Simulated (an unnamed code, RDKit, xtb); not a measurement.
# C4H6NP: ranking a sample of isomers, part 2 of 2

Which of a sample of isomers of C4H6NP is the most stable in the gas at 298.15 K, and what are its properties? The sample is small against all isomers, and the most stable one of this formula need not be in it.

xtb, the unnamed code and PySCF; isolated molecules. Earlier steps stand in the parts before.

### 7 Vibrations and thermal terms

The lowest few in one piece go on as finalists. In this search the thermal terms come from GFN2-xTB at its own nearest minimum. The first, c726a:

The input, start.xyz:

```xyz
12
c726a
C     -1.657998    -0.879376     1.566548
C     -0.594828    -0.951184     0.513785
C     -0.174157    -2.035043    -0.225865
C      1.058088     0.003279    -0.794517
N      0.112972     0.179079     0.174703
P      1.133068    -1.628860    -1.367372
H     -1.250145    -0.562036     2.542132
H     -2.119448    -1.866339     1.703154
H     -2.458689    -0.169583     1.294801
H     -0.611681    -3.026669    -0.106062
H      1.651171     0.863507    -1.105537
H     -0.060856     1.075204     0.617539
```

Command:

```bash
$ xtb start.xyz --gfn 2 --ohess tight
```

The program printed, cut to the lines that bear on the results:

```text
* xtb version 6.7.1
[...]
          :  # basis functions                  36          :
[...]
          :  # electrons                        32          :
[...]
          :  Hamiltonian                  GFN2-xTB          :
[...]
          :  net charge                          0          :
          :  unpaired electrons                  0          :
[...]
   *** convergence criteria satisfied after 12 iterations ***
[...]
   *** GEOMETRY OPTIMIZATION CONVERGED AFTER 5 ITERATIONS ***
[...]
   *** convergence criteria satisfied after 3 iterations ***
[...]
         ::                     SUMMARY                     ::
         :::::::::::::::::::::::::::::::::::::::::::::::::::::
         :: total energy             -17.048261560921 Eh    ::
         :: gradient norm              0.000419607048 Eh/a0 ::
         :: HOMO-LUMO gap              3.611775279554 eV    ::
         ::.................................................::
         :: SCC energy               -17.300145027124 Eh    ::
         :: -> isotropic ES            0.005936223855 Eh    ::
         :: -> anisotropic ES          0.003188831738 Eh    ::
         :: -> anisotropic XC          0.008824817601 Eh    ::
         :: -> dispersion             -0.008777058176 Eh    ::
         :: repulsion energy           0.251883466203 Eh    ::
         :: add. restraining           0.000000000000 Eh    ::
         :: total charge              -0.000000000000 e     ::
         :::::::::::::::::::::::::::::::::::::::::::::::::::::
[...]
        16        2.0000           -0.3563158              -9.6958 (HOMO)
        17                         -0.2235855              -6.0841 (LUMO)
[...]
molecular dipole:
                 x           y           z       tot (Debye)
 q only:       -0.411       0.620       0.589
   full:       -0.692       1.055       0.994       4.084
molecular quadrupole (traceless):
[...]
          | TOTAL ENERGY              -17.048261560925 Eh   |
          | TOTAL ENTHALPY            -16.948863841043 Eh   |
          | TOTAL FREE ENERGY         -16.985739108566 Eh   |
          | GRADIENT NORM               0.000419588335 Eh/α |
[...]
```

### 8 Thermal terms of the finalists

As xtb prints them, at 298.15 K, with its own treatment of low modes:

```csv
label,SMILES,spin,lowest mode (cm⁻¹),zero-point (kcal/mol),G − E (kcal/mol)
c726a,Cc1cpc[nH]1,singlet,85,58.0,39.2
c578a,Cc1[nH]ccp1,singlet,107,58.0,39.3
c868a,Cn1ccpc1,singlet,16,57.8,38.9
```

### 9 The final energy

Single points at CCSD(T)/def2-SVP + MP2/def2-TZVPP - MP2/def2-SVP on the refined geometries decide the order.

c726a, CCSD(T)/def2-SVP:

The input, input.yaml:

```yaml
crystal:
  periodic: [false, false, false]
  atoms:
    - {symbol: C, position_ang: [-1.657998, -0.879376, 1.566548]}
    - {symbol: C, position_ang: [-0.594828, -0.951184, 0.513785]}
    - {symbol: C, position_ang: [-0.174157, -2.035043, -0.225865]}
    - {symbol: C, position_ang: [1.058088, 0.003279, -0.794517]}
    - {symbol: N, position_ang: [0.112972, 0.179079, 0.174703]}
    - {symbol: P, position_ang: [1.133068, -1.628860, -1.367372]}
    - {symbol: H, position_ang: [-1.250145, -0.562036, 2.542132]}
    - {symbol: H, position_ang: [-2.119448, -1.866339, 1.703154]}
    - {symbol: H, position_ang: [-2.458689, -0.169583, 1.294801]}
    - {symbol: H, position_ang: [-0.611681, -3.026669, -0.106062]}
    - {symbol: H, position_ang: [1.651171, 0.863507, -1.105537]}
    - {symbol: H, position_ang: [-0.060856, 1.075204, 0.617539]}
basis:
  gaussian:
    orbitals: def2-SVP
correlation:
  method: ccsd_t
  frozen_orbitals: {P: 5, "N": 1, C: 1, H: 0}
```

Command:

```bash
$ dft run input.yaml --threads 2 --pin off --max-ram 4350MiB --events-out events.jsonl --progress --plain --runs-dir runs
```

The program printed, cut to the lines that bear on the results:

```text
Warning: RAYON_NUM_THREADS=2 ignored (pool sized by the plan → 2); use --threads N
Functional definition: HF
  name "HF"
[...]
1201 factors; integrals over basis functions are off by at most 1.2e-3 eV
[...]
mean field -14962.90434648 eV, -549.8765925125 hartree, gradient 2.1e-6 eV, S^2 0.000000; 0 other end points of the search recorded, 0 dependent functions left out; unrestricted orbitals would lower it
10 core orbitals not correlated: weight in the atoms' cores, before any rotation towards them, 1.000 or more for the frozen orbitals, at most 0.000 for the correlated occupied ones
reference -14962.90434648 eV, -549.8765925125 hartree; 16, 16 occupied and 92, 92 virtual orbitals, 1201 factors
second order -22.38874813 eV of doubles, -0.00000000 eV of singles
cycle   1  -22.72906842 eV  change   -3.4e-1 eV  update   1.2e-1
[...]
cycle  10  -23.53654449 eV  change    1.5e-5 eV  update   1.4e-5
perturbative correction -1.00060146 eV, -0.0367714256 hartree
Total energy: -14987.44149244 eV, -550.7783159944 hartree
```

Run time: 9.9 s. Hardware: 2 threads of AMD EPYC 9R14 (Zen 4), shared host; peak memory 0.67 GiB.

### 10 c726a at MP2/def2-TZVPP

Changes to input.yaml since step 9:

```diff
@@ -7,3 +7,3 @@
     - {symbol: C, position_ang: [1.058088, 0.003279, -0.794517]}
-    - {symbol: N, position_ang: [0.112972, 0.179079, 0.174703]}
+    - {symbol: "N", position_ang: [0.112972, 0.179079, 0.174703]}
     - {symbol: P, position_ang: [1.133068, -1.628860, -1.367372]}
@@ -16,6 +16,3 @@
 basis:
-  gaussian:
-    orbitals: def2-SVP
-correlation:
-  method: ccsd_t
-  frozen_orbitals: {P: 5, "N": 1, C: 1, H: 0}
+  gaussian: {orbitals: def2-TZVPP}
+correlation: {method: mp2, frozen_orbitals: {P: 5, "N": 1, C: 1, H: 0}}
```

Command:

```bash
$ dft run input.yaml --threads 2 --pin off --max-ram 4350MiB --events-out events.jsonl --progress --plain --runs-dir runs
```

The program printed:

```text
Warning: RAYON_NUM_THREADS=2 ignored (pool sized by the plan → 2); use --threads N
Functional definition: HF
  name "HF"
  exchange = exact_x
  correlation = 0
1681 factors; integrals over basis functions are off by at most 9.7e-4 eV
mean field evaluation 1: about -14968.0357 eV, gradient 3.7e1 eV
mean field evaluation 2: about -14968.4811 eV, gradient 3.7e1 eV
mean field evaluation 4: about -14972.3151 eV, gradient 5.6e0 eV
mean field evaluation 8: about -14972.4194 eV, gradient 4.5e-1 eV
mean field evaluation 16: about -14972.4208 eV, gradient 1.9e-6 eV
mean field -14972.42077057 eV, -550.2263146471 hartree, gradient 1.9e-6 eV, S^2 0.000000; 0 other end points of the search recorded, 0 dependent functions left out; unrestricted orbitals would lower it
10 core orbitals not correlated: weight in the atoms' cores, before any rotation towards them, 1.000 or more for the frozen orbitals, at most 0.000 for the correlated occupied ones
reference -14972.42077057 eV, -550.2263146471 hartree; 16, 16 occupied and 255, 255 virtual orbitals, 1681 factors
second order -27.43924367 eV of doubles, -0.00000000 eV of singles
Total energy: -14999.86001424 eV, -551.2346882529 hartree
```

It took 6.6 s on 2 threads of AMD EPYC 9R14 (Zen 4), shared host; peak memory 0.81 GiB.

### 11 c578a at CCSD(T)/def2-SVP

The input, input.yaml:

```yaml
crystal:
  periodic: [false, false, false]
  atoms:
    - {symbol: C, position_ang: [-1.046951, -1.038726, 2.254128]}
    - {symbol: C, position_ang: [-0.776277, -0.667662, 0.829268]}
    - {symbol: C, position_ang: [0.450842, -0.816257, -1.127143]}
    - {symbol: C, position_ang: [-0.512253, 0.081883, -1.513740]}
    - {symbol: N, position_ang: [0.288338, -1.220403, 0.175336]}
    - {symbol: P, position_ang: [-1.661098, 0.428648, -0.194803]}
    - {symbol: H, position_ang: [-0.200441, -0.778067, 2.914744]}
    - {symbol: H, position_ang: [-1.236920, -2.121224, 2.368153]}
    - {symbol: H, position_ang: [-1.933254, -0.505998, 2.625367]}
    - {symbol: H, position_ang: [0.916171, -1.883462, 0.618659]}
    - {symbol: H, position_ang: [1.281445, -1.219281, -1.707399]}
    - {symbol: H, position_ang: [-0.550718, 0.517886, -2.512117]}
basis:
  gaussian: {orbitals: def2-SVP}
correlation: {method: ccsd_t, frozen_orbitals: {P: 5, "N": 1, C: 1, H: 0}}
```

Command:

```bash
$ dft run input.yaml --threads 2 --pin off --max-ram 4350MiB --events-out events.jsonl --progress --plain --runs-dir runs
```

The program printed, cut to the lines that bear on the results:

```text
Warning: RAYON_NUM_THREADS=2 ignored (pool sized by the plan → 2); use --threads N
Functional definition: HF
  name "HF"
[...]
1201 factors; integrals over basis functions are off by at most 1.3e-3 eV
[...]
mean field -14962.89112048 eV, -549.8761064656 hartree, gradient 2.1e-6 eV, S^2 0.000000; 0 other end points of the search recorded, 0 dependent functions left out; unrestricted orbitals would lower it
10 core orbitals not correlated: weight in the atoms' cores, before any rotation towards them, 1.000 or more for the frozen orbitals, at most 0.000 for the correlated occupied ones
reference -14962.89112048 eV, -549.8761064656 hartree; 16, 16 occupied and 92, 92 virtual orbitals, 1201 factors
second order -22.38761854 eV of doubles, -0.00000000 eV of singles
cycle   1  -22.72060542 eV  change   -3.3e-1 eV  update   1.2e-1
[...]
cycle   9  -23.53312882 eV  change   -1.2e-6 eV  update   3.9e-5
perturbative correction -1.00187970 eV, -0.0368183999 hartree
Total energy: -14987.42612900 eV, -550.7777513983 hartree
```

Wall time 9.6 s (2 threads of AMD EPYC 9R14 (Zen 4), shared host); peak memory 0.67 GiB.

For c726a, c578a, c868a the log finds that unrestricted Hartree-Fock orbitals lie lower, a sign to watch the closed-shell reference there.

### 12 Free energies and the winner

Energies in kcal/mol from c726a; G adds the thermal terms to the CCSD(T)/def2-SVP + MP2/def2-TZVPP - MP2/def2-SVP energy. The columns left of the relaxed level are at the tight-binding geometries.

```csv
label,SMILES,spin,GFN2-xTB,HF/STO-3G,r2SCAN-D4/def2-SVP,B3LYP-D3(BJ)/def2-SVP,HF/def2-SVP,MP2/def2-SVP,CCSD(T)/def2-SVP + MP2/def2-TZVPP - MP2/def2-SVP,G,share at equilibrium,T1
c726a,Cc1cpc[nH]1,singlet,0.0,0.0,0.0,0.0,0.0,0.0,0.0,0.0,74.1 %,0.013
c578a,Cc1[nH]ccp1,singlet,1.4,1.4,1.1,0.2,0.3,0.3,0.5,0.6,25.9 %,0.013
c868a,Cn1ccpc1,singlet,-0.1,4.5,7.3,6.5,6.6,6.6,6.3,6.0,< 0.1 %,0.013
```

Lowest found: c726a, `Cc1cpc[nH]1`, a singlet. Bond lengths: C1–C2 1.498 Å, C2–C3 1.378 Å, C2–N5 1.376 Å, C4–N5 1.365 Å, C3–P6 1.782 Å, C4–P6 1.731 Å, C1–H7 1.104 Å, C1–H8 1.098 Å, C1–H9 1.104 Å, C3–H10 1.090 Å, C4–H11 1.090 Å, N5–H12 1.015 Å. Some angles: C1–C2–C3 129.2°, C1–C2–N5 119.9°, C3–C2–N5 110.9°, C2–C3–P6 112.9°, C2–N5–C4 115.2°, N5–C4–P6 112.7°, C3–P6–C4 88.3°, C2–C1–H7 111.9°, C2–C1–H8 110.0°, C2–C1–H9 111.9°.

```xyz
12

C    -1.6580   -0.8794    1.5665
C    -0.5948   -0.9512    0.5138
C    -0.1742   -2.0350   -0.2259
C     1.0581    0.0033   -0.7945
N     0.1130    0.1791    0.1747
P     1.1331   -1.6289   -1.3674
H    -1.2501   -0.5620    2.5421
H    -2.1194   -1.8663    1.7032
H    -2.4587   -0.1696    1.2948
H    -0.6117   -3.0267   -0.1061
H     1.6512    0.8635   -1.1055
H    -0.0609    1.0752    0.6175
```

### 13 What came out

This closing draws on all 2 parts.

| quantity | value |
| --- | --- |
| lowest structure found | Cc1cpc[nH]1, singlet |
| next finalist | Cc1[nH]ccp1, singlet, 0.6 kcal/mol higher in G |
| share at equilibrium, among the finalists | 74.1 % |
| funnel | 6 starts, 6 minima at GFN2-xTB, 7 screening runs, 3 relaxed, 3 ranked |

The search ends on `Cc1cpc[nH]1`. Its margin of 0.6 kcal/mol is inside the likely error of CCSD(T)/def2-SVP + MP2/def2-TZVPP - MP2/def2-SVP with harmonic terms (about 1.5 kcal/mol), so the order of the first two is not settled. HF/STO-3G, r2SCAN-D4/def2-SVP, B3LYP-D3(BJ)/def2-SVP, HF/def2-SVP and MP2/def2-SVP already put its bonding pattern lowest among the structures in one piece; GFN2-xTB favours the singlet Cn1ccpc1. Lowest found is not proven lowest: the search is finite, and each finalist counts with one conformer. Patterns outside the rules of the enumeration were met only by chance.
